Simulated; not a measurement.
**SiH5 (doublet): trial inputs and their diagnosis at distance H1–H2 along a hydrogen transfer = 1.207 Å**

1 input is run for SiH5 (doublet) as typed; the log has to tell whether the result can be used and what must change.

Method: the settings change from run to run; program: unnamed code, Gaussian basis.

### Step 1. The system

The geometry derives from fragments relaxed apart (PBE0/def2-TZVP) and kept rigid, so it is no stationary point. A hydrogen atom is moved between rigid fragments.

6 atoms, charge 0, spin multiplicity 2.

Atoms are counted from 1 here; the program's logs count them from 0.

Bond lengths: H2–Si3 1.625 Å, Si3–H4 1.486 Å, Si3–H5 1.486 Å, Si3–H6 1.486 Å. Angles: H2–Si3–H4 107.6°, H2–Si3–H5 107.6°, H2–Si3–H6 107.6°, H4–Si3–H5 111.3°, H4–Si3–H6 111.3°, H5–Si3–H6 111.3°.

### Step 2. Input 1

The input, in.yaml:

```yaml
crystal:
  periodic: [false, false, false]
  atoms:
    - {symbol: H, position_ang: [-2.737457, 0.000000, -0.000002]}
    - {symbol: H, position_ang: [-1.530457, 0.000000, -0.000001]}
    - {symbol: Si, position_ang: [0.094543, 0.000000, 0.000000]}
    - {symbol: H, position_ang: [0.544517, -1.416253, 0.000000]}
    - {symbol: H, position_ang: [0.544517, 0.708126, -1.226511]}
    - {symbol: H, position_ang: [0.544516, 0.708127, 1.226511]}
basis:
  gaussian: {orbitals: def2-SVP, fitting: {mean_field: def2-universal-jkfit}}
magnetization: {spin_polarized: true, initial_magnetization: 1}
hamiltonian: {xc: {name: B3LYP}}
correlation: {method: bccd_t, electrons: outside_noble_gas}
frozen_core: true
```

Launch:

```console
$ dft run in.yaml --threads 1 --pin off --events-out ev --progress --plain --max-ram 2393MiB
```

Output:

```text
Error: YAML parse error: error: line 15 column 1: unknown field `frozen_core`, expected one of crystal, accuracy, basis, kpoints, hamiltonian, magnetization, projection, total_charge, correlation, batch, efield, external_charges, scf, relax, neb, saddle, md, ramp, phonons, dielectric, real_time, elastic, magnetic_configurations, gw, evaluate, workflow, output, checkpoint, execution
  --> <input>:15:1
   |
13 | hamiltonian: {xc: {name: B3LYP}}
14 | correlation: {method: bccd_t, electrons: outside_noble_gas}
15 | frozen_core: true
   | ^ unknown field `frozen_core`, expected one of crystal, accuracy, basis, kpoints, hamiltonian, magnetization, projection, total_charge, correlation, batch, efield, external_charges, scf, relax, neb, saddle, md, ramp, phonons, dielectric, real_time, elastic, magnetic_configurations, gw, evaluate, workflow, output, checkpoint, execution
```

Run time: 0.03 s. Hardware: 1 thread of Arm Neoverse V1, shared host.

Diagnosis: The run was refused. The input holds a key that the program doesn't read here. Fix: remove it or spell it as the reference does.

### Step 3. How the runs ended

| input | level | ended | cause | time |
| --- | --- | --- | --- | --- |
| 1 | BCCD(T)/def2-SVP | refused | the input holds a key that the program doesn't read here | 0.03 s |

1 refused.
